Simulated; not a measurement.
`C[SiH2][S]` radical. The species carries charge 0 and has multiplicity 2.

```xyz
8

C     0.1312    1.0033   -0.1987
Si   -0.1023   -0.7813    0.2866
S     0.0526   -2.1449   -1.3361
H    -0.0026    1.6520    0.6715
H    -0.5910    1.2922   -0.9646
H     1.1357    1.1677   -0.5947
H    -1.4874   -1.0299    0.7827
H     0.8639   -1.1591    1.3532
```

What are the harmonic wavenumbers in cm⁻¹ at PBE0-D4/def2-TZVP (finite differences of forces, unscaled)? (An estimate is asked.)

The program gave: 158, 178, 374, 495, 536, 675, 731, 872, 888, 914, 1273, 1442, 1448, 2185, 2208, 3051, 3135, 3148.

Is this a minimum?

Yes, all 18 modes are real.

Give the ideal-gas thermochemistry at 298.15 K and 1 bar (rigid rotor, harmonic oscillator; point group Cs, symmetry number 1).

Zero-point energy 141.8 kJ/mol; H(298) − E = 158.0 kJ/mol; entropy 307.8 J/(mol·K), of which translation 163.1, rotation 104.1, vibration 34.9, electronic 5.8; G(298) − E = 66.3 kJ/mol.

Rotational constants (cm⁻¹)?

0.571, 0.1235, 0.1074.

Wall-clock times of runs on this molecule (8 atoms): PBE0-D4/def2-TZVP relaxation, 54 s; PBE0-D4/def2-TZVP vibrational analysis, 3.2 min. They ran on 2 threads (processor not recorded). The program was a development build.
